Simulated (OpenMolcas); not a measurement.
# doublet CHP+: a chain of runs

We compute the energy (UHF/STO-3G), then a single-point energy (CASSCF(3,3)/STO-3G), then a single-point energy (CASPT2(3,3)/STO-3G), then the energy (NEVPT2(3,3)/STO-3G), then the energy (MRCI(3,3)/STO-3G) of doublet CHP+. 

The results are computed with OpenMolcas 26.06.

### 1 Starting point

CHP+ has 3 atoms, charge +1, and is taken as a doublet. SMILES of the parent species: `C#P`. The shape comes from GFN2-xTB, which is rough for such elements, and wasn't checked as a minimum. That shape belongs to the parent species and isn't relaxed for this state.

Bond lengths: C1–P2 1.547 Å, C1–H3 1.056 Å. Angles: P2–C1–H3 179.7°.

### 2 The energy at UHF/STO-3G (run 1)

geom.xyz

```xyz
3

C     -0.137100     0.059840    -0.066440
P      1.149220    -0.512680     0.574210
H     -1.012120     0.452840    -0.507770
```

step1.input

```
* CHP Hartree-Fock

&GATEWAY
  BasLib = $CurrDir
  Coord = geom.xyz
  Basis = STO-3G
  Group = NoSym

&SEWARD

&SCF
  UHF
  Charge = 1
  Spin = 2
  Scramble = 0.25
  PrOrbitals = 1 1
```

The basis set STO-3G is read from a file made from the Basis Set Exchange's data (not shown).

Launch:

```console
export MOLCAS_MEM=1860
pymolcas step1.input > step1.log
```

The program printed:

```text
--- Start Module: gateway ---

                                              &GATEWAY

                       available to each process: 1.9 GB of memory, 1 thread

 Basis Set     1 Label: C.STO-3G
 Basis set is read from library:.
 basistype.tbl is not found

 Basis Set     2 Label: P.STO-3G
 Basis set is read from library:.
 basistype.tbl is not found

 Basis Set     3 Label: H.STO-3G
 Basis set is read from library:.
 basistype.tbl is not found

++    Symmetry information:
      ---------------------

[... 175 lines left out ...]
++ Convergence information
[... 43 lines left out ...]
       Convergence after  37 Iterations
[... 4 lines left out ...]
 *                                                       Final Results                                                       *
[... 92 lines left out ...]
      Dipole Moment (debye):
[... 13 lines left out ...]
--- Stop Module: scf /rc=_RC_ALL_IS_WELL_ ---
--- Module scf spent 1 second ---

.##################.
.# Happy landing! #.
.##################.

    Timing: Wall=1.73 User=1.38 System=0.34
```

It took 1.9 s on 1 thread of Arm Neoverse V2, shared host; peak memory 0.37 GiB.

### 3 The energy at CASSCF(3,3)/STO-3G (run 2)

geom.xyz is that of step 2.

step2.inp

```
&GATEWAY
BASLIB
$CurrDir
COORD
geom.xyz
BASIS
STO-3G
GROUP
NoSym
&SEWARD
&RASSCF
FILEORB
$CurrDir/step1.UnaOrb
SPIN
2
NACTEL
3 0 0
INACTIVE
9
RAS2
3
ORBLISTING
Nothing
```

The basis set STO-3G is read from a file made from the Basis Set Exchange's data (not shown).

Launch:

```console
export MOLCAS_MEM=1860
pymolcas step2.inp > step2.log
```

The program printed:

```text
--- Start Module: gateway ---

                                              &GATEWAY

                       available to each process: 1.9 GB of memory, 1 thread

 Basis Set     1 Label: C.STO-3G
 Basis set is read from library:.
 basistype.tbl is not found

 Basis Set     2 Label: P.STO-3G
 Basis set is read from library:.
 basistype.tbl is not found

 Basis Set     3 Label: H.STO-3G
 Basis set is read from library:.
 basistype.tbl is not found

++    Symmetry information:
      ---------------------

[... 210 lines left out ...]
      Convergence after 39 iterations
[... 12 lines left out ...]
      conf/sym  111     Coeff  Weight
[... 14 lines left out ...]
      RASSCF energy for state  1                   -374.58603330
[... 42 lines left out ...]
      Dipole Moment (debye):
[... 13 lines left out ...]
      Mulliken spin population analysis for root number:  1
      ---------------------------------------------------

++    Molecular charges:
      ------------------

      Mulliken spin population per centre
      ---------------------------

                C1      P2      H3
      Total    0.6851  0.3149 -0.0000

      Total electronic spin=    1.000000
--

      Average orbitals are written to the RASORB file
      Natural orbitals for root   1 are written to the RASORB.1 file
      Spin density orbitals for root   1 are written to the SPDORB.1 file

--- Stop Module: rasscf /rc=_RC_ALL_IS_WELL_ ---
--- Module rasscf spent 1 second ---

.##################.
.# Happy landing! #.
.##################.

    Timing: Wall=1.89 User=1.46 System=0.41
```

It took 2.1 s on 1 thread of Arm Neoverse V2, shared host; peak memory 0.36 GiB.

### 4 The energy at CASPT2(3,3)/STO-3G (run 3)

geom.xyz is that of step 3.

step3.inp

```
* CHP CASPT2
>>> EXPORT MOLCAS_PRINT=2

&GATEWAY
  BasLib
  $CurrDir
  Coord
  geom.xyz
  Basis
  STO-3G
  Group
  NoSym

&SEWARD

&RASSCF
  FileOrb
  $CurrDir/step2.RasOrb
  Spin
  2
  Nactel
  3 0 0
  Inactive
  9
  Ras2
  3
  OrbListing
  Nothing

&CASPT2
  Imaginary
  0.1
  Frozen
  6
```

The basis set STO-3G is read from a file made from the Basis Set Exchange's data (not shown).

Launch:

```console
export MOLCAS_MEM=1860
pymolcas step3.inp > step3.log
```

The program printed:

```text
--- Start Module: gateway ---

                                              &GATEWAY

                       available to each process: 1.9 GB of memory, 1 thread

 Basis Set     1 Label: C.STO-3G
 Basis set is read from library:.
 basistype.tbl is not found

 Basis Set     2 Label: P.STO-3G
 Basis set is read from library:.
 basistype.tbl is not found

 Basis Set     3 Label: H.STO-3G
 Basis set is read from library:.
 basistype.tbl is not found

++    Symmetry information:
      ---------------------

[... 217 lines left out ...]
      Note: transformation to natural orbitals
[... 12 lines left out ...]
      *                                                    Final results                                                     *
[... 20 lines left out ...]
      Von Neumann Entropy (Root   1) =  0.85765
[... 112 lines left out ...]
      Imaginary shift                            0.10
[... 48 lines left out ...]
      Reference weight:           0.96062
[... 17 lines left out ...]
   (Skipping property calculation,
    use PROP keyword to activate)
--

  Total CASPT2 energies:
::    CASPT2 Root  1     Total energy:   -374.65515517

  A NEW JOBIPH FILE NAMED 'JOBMIX' IS PREPARED.
********************************************************************************
--- Stop Module: caspt2 /rc=_RC_ALL_IS_WELL_ ---

.##################.
.# Happy landing! #.
.##################.

    Timing: Wall=1.36 User=1.03 System=0.32
```

Run time: 1.6 s. Hardware: 1 thread of Arm Neoverse V2, shared host; peak memory 0.37 GiB.

### 5 The energy at NEVPT2(3,3)/STO-3G (run 4)

geom.xyz is that of step 4.

step4.inp

```
>>> EXPORT MOLCAS_PRINT=2
&GATEWAY
BasLib=$CurrDir
Coord=geom.xyz
Basis=STO-3G
Group=NoSym
&SEWARD
&RASSCF
FileOrb=$CurrDir/step2.RasOrb
Spin=2
Nactel=3 0 0
Inactive=9
Ras2=3
OrbListing=Nothing
&CASPT2
SC-NEVPT2
Frozen=6
```

The basis set STO-3G is read from a file made from the Basis Set Exchange's data (not shown).

Launch:

```console
export MOLCAS_MEM=1860
pymolcas step4.inp > step4.log
```

The program printed:

```text
--- Start Module: gateway ---

                                              &GATEWAY

                       available to each process: 1.9 GB of memory, 1 thread

 Basis Set     1 Label: C.STO-3G
 Basis set is read from library:.
 basistype.tbl is not found

 Basis Set     2 Label: P.STO-3G
 Basis set is read from library:.
 basistype.tbl is not found

 Basis Set     3 Label: H.STO-3G
 Basis set is read from library:.
 basistype.tbl is not found

++    Symmetry information:
      ---------------------

[... 217 lines left out ...]
      Note: transformation to natural orbitals
[... 15 lines left out ...]
++    Final optimization conditions:
[... 76 lines left out ...]
      Natural orbitals for root   1 are written to the RASORB.1 file
[... 93 lines left out ...]
      Reference energy:        -374.5860333051
[... 18 lines left out ...]
      Reference weight:           0.96147
[... 1 line left out ...]
      Contributions to the SC-NEVPT2 correlation energy
      Active & Virtual only:         -0.0122809095
      One Inactive Excited:          -0.0302060635
      Two Inactive Excited:          -0.0261259471

   (Skip denominator check etc. with SC-NEVPT2 wavefunction)

   (Skipping property calculation,
    use PROP keyword to activate)
--

  Total SC-NEVPT2 energies:
::    SC-NEVPT2 Root  1     Total energy:   -374.65464623

  A NEW JOBIPH FILE NAMED 'JOBMIX' IS PREPARED.
********************************************************************************
--- Stop Module: caspt2 /rc=_RC_ALL_IS_WELL_ ---

.##################.
.# Happy landing! #.
.##################.

    Timing: Wall=1.30 User=1.03 System=0.26
```

Wall time 1.5 s (1 thread of Arm Neoverse V2, shared host); peak memory 0.37 GiB.

### 6 A single-point energy at MRCI(3,3)/STO-3G (run 5)

geom.xyz is that of step 5.

step5.input

```
* CHP MRCI
&GATEWAY
BasLib = $CurrDir
Coord = geom.xyz
Basis = STO-3G
Group = NoSym
&SEWARD
&RASSCF
FileOrb = $CurrDir/step2.RasOrb
Spin = 2
Nactel = 3 0 0
Inactive = 9
Ras2 = 3
OrbListing = Nothing
&MOTRA
LumOrb
Frozen = 6
&GUGA
Electrons = 9
Spin = 2
Inactive = 3
Active = 3
CIAll = 1
&MRCI
SDCI
```

The basis set STO-3G is read from a file made from the Basis Set Exchange's data (not shown).

Launch:

```console
export MOLCAS_MEM=1860
pymolcas step5.input > step5.log
```

The program printed:

```text
--- Start Module: gateway ---

                                              &GATEWAY

                       available to each process: 1.9 GB of memory, 1 thread

 Basis Set     1 Label: C.STO-3G
 Basis set is read from library:.
 basistype.tbl is not found

 Basis Set     2 Label: P.STO-3G
 Basis set is read from library:.
 basistype.tbl is not found

 Basis Set     3 Label: H.STO-3G
 Basis set is read from library:.
 basistype.tbl is not found

++    Symmetry information:
      ---------------------

[... 222 lines left out ...]
      conf/sym  111     Coeff  Weight
[... 28 lines left out ...]
      Von Neumann Entropy (Root   1) =  0.85765
[... 220 lines left out ...]
      ENERGY CONVERGENCE THRESHOLD  1.00E-08
[... 96 lines left out ...]
          CI CORRELATION ENERGY:    -0.08746675
[... 78 lines left out ...]
  CI State   1     Total energy:   -374.67350006     QDav:     -0.00647176     QACPF:     -0.00495217
[... 151 lines left out ...]
    PROPERTY :ONEHAM 0   COMPONENT:   1
     GAUGE ORIGIN:      0.00000000      0.00000000      0.00000000
             ROOT:       1
       ELECTRONIC:   -585.07182570
          NUCLEAR:     36.84519163
            TOTAL:   -548.22663407

    PROPERTY :FCKINT     COMPONENT:   1
     GAUGE ORIGIN:      0.00000000      0.00000000      0.00000000
             ROOT:       1
       ELECTRONIC:   -257.99338378
          NUCLEAR:      0.00000000
            TOTAL:   -257.99338378

--- Stop Module: mrci /rc=_RC_ALL_IS_WELL_ ---

.##################.
.# Happy landing! #.
.##################.

    Timing: Wall=1.47 User=1.08 System=0.38
```

It took 1.7 s on 1 thread of Arm Neoverse V2, shared host; peak memory 0.37 GiB.

### 7 Summary of results

| quantity | value |
| --- | --- |
| run 1, UHF/STO-3G: total energy | -374.55664 Eh |
| run 1, UHF/STO-3G: HOMO energy (highest over α and β) | -17.42 eV |
| run 1, UHF/STO-3G: LUMO energy (lowest over α and β) | -6.67 eV |
| run 1, UHF/STO-3G: ⟨S²⟩ | 1.152 |
| run 2, CASSCF(3,3)/STO-3G: total energy | -374.58603 Eh |
| run 3, CASPT2(3,3)/STO-3G: total energy | -374.65516 Eh |
| run 4, NEVPT2(3,3)/STO-3G: total energy | -374.65465 Eh |
| run 5, MRCI(3,3)/STO-3G: total energy | -374.67350 Eh |

**Reading.** ⟨S²⟩ (run 1, UHF/STO-3G) is 1.15 where a pure doublet has 0.75: the reference is spin-contaminated. Mulliken charges (run 2, CASSCF(3,3)/STO-3G) run from -0.14 on C1 to +0.93 on P2.
